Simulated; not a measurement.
# β-phase Ge (model structure) (like a known high-pressure phase): properties by level of theory

```tsv
level (code)	equilibrium lattice constant a (Å)	c axis length (Å)
LDA	5.086	2.771
PBE-D3(BJ)	5.141	2.801
rVV10	5.290	2.912
r²SCAN	5.146	2.819
```

The program's density-functional and Hartree–Fock values are scalar-relativistic unless marked +SOC, with PAW data made under PBE.

A model structure was made by putting elements into a prototype or built by hand; it is no filed structure, need not be a known phase, and can be a saddle point held by its symmetry.

The program is a first-principles code.
